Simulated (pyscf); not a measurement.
PySCF, gas phase, ωB97X-D3(BJ)/def2-SVP geometries.

### Question
For the elementary gas-phase step HF (SMILES F) + F–C:–F (SMILES F[C]F) [singlet] + H• (SMILES [H]) → F–C•(F)–F (SMILES F[C](F)F) + H₂ (SMILES [H][H]) (doublet surface; F–H broken, C–F, H–H formed), what barrier and reaction energy does ωB97M-D3(BJ)/def2-TZVP give, measured from the separated reactants?

### Answer
ΔE‡ = 20.1 kcal/mol, ΔE = -54.9 kcal/mol. Zero-point energy shifts the barrier by +0.4 kcal/mol. It is a three-body step in which HF gives its fluorine to the carbene carbon and its hydrogen to the free H atom, with an imaginary mode of 2130i cm⁻¹. One saddle was located; it need not be the lowest between these sides.
